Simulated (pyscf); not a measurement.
`[CH3][CH2][Al]([Cl])[Cl]` -> `[Cl][AlH][Cl]` + `[CH2]=[CH2]` (elimination; singlet surface; Al–C, C–H broken, Al–H formed). PySCF, gas phase, ωB97X-D3(BJ)/def2-SVP geometries. Energies in eV from the reactant's lowest minimum found.

| level | barrier | reaction energy |
|---|---|---|
| PBE/def2-TZVP | 1.57 | +1.49 |
| B3LYP-D3(BJ)/def2-TZVP | [?] | +1.43 |
| PBE0-D3(BJ)/def2-TZVP | 1.67 | +1.67 |
| M06-2X/def2-TZVP | 1.73 | +1.59 |
| ωB97M-D3(BJ)/def2-TZVP | 1.75 | +1.50 |
| HF/def2-TZVP | [?] | [?] |

Task: Some entries are withheld; supply them.

Result: 
- B3LYP-D3(BJ)/def2-TZVP, barrier: 1.68
- HF/def2-TZVP, barrier: 1.97
- HF/def2-TZVP, reaction energy: +1.13

On the reactant side the descent stops with the ethyl group close to eclipsed, a geometry not shown to be a minimum, 0.15 eV over the lowest minimum found and 1.59 eV under the saddle at ωB97X-D3(BJ). On the product side the descent ends in a bound adduct, 0.65 eV under the separated species and 0.76 eV under the saddle at ωB97X-D3(BJ)/def2-TZVP. At the saddle there is also a short Al–C contact that neither side keeps. This is the saddle that the search found; another between the same sides may lie lower.
